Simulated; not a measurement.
in.yaml

```yaml
crystal:
  periodic: [false, false, false]
  atoms:
    - {symbol: B, position_ang: [0.000000, 0.518411, 1.815829]}
    - {symbol: Al, position_ang: [0.000000, 0.168591, -0.231153]}
    - {symbol: H, position_ang: [0.000000, -0.687002, -1.584676]}
basis:
  gaussian: {orbitals: 6-31G}
magnetization: {spin_polarized: true, initial_magnetization: 1}
hamiltonian: {xc: {name: B2PLYP}}
correlation: {electrons: outside_noble_gas}
```

```sh
$ dft run in.yaml --threads 1 --pin off --events-out ev --progress --plain --max-ram 2393MiB
```

Output:

```
296 factors; integrals over basis functions are off by at most 1.4e-4 eV
mean field evaluation 1: about -7276.9361 eV, gradient 4.6e0 eV
mean field evaluation 2: about -7276.9508 eV, gradient 4.6e0 eV
mean field evaluation 4: about -7277.1907 eV, gradient 9.6e-1 eV
mean field evaluation 8: about -7277.2134 eV, gradient 2.1e-1 eV
mean field evaluation 16: about -7277.5516 eV, gradient 9.4e-2 eV
mean field evaluation 32: about -7277.2069 eV, gradient 3.1e-1 eV
mean field evaluation 64: about -7277.5131 eV, gradient 1.8e-2 eV
mean field evaluation 96: about -7277.1633 eV, gradient 4.9e-5 eV
mean field evaluation 128: about -7277.5511 eV, gradient 8.3e-2 eV
mean field evaluation 160: about -7277.5086 eV, gradient 6.9e-6 eV
mean field -7277.55193042 eV, -267.4451005412 hartree, gradient 1.8e-6 eV, S^2 1.552292; 14 other end points of the search recorded, 0 dependent functions left out
6 core orbitals not correlated: weight in the atoms' cores, before any rotation towards them, 1.000 or more for the frozen orbitals, at most 0.000 for the correlated occupied ones
reference -7277.55205896 eV, -267.4451052650 hartree; 4, 3 occupied and 14, 15 virtual orbitals, 296 factors
second order -2.34806810 eV of doubles, -0.00000000 eV of singles
Total energy: -7278.18603735 eV, -267.4684035410 hartree
```

Ran on 1 thread of Arm Neoverse V2, shared host: 7 s wall, 0.16 GiB peak host memory.
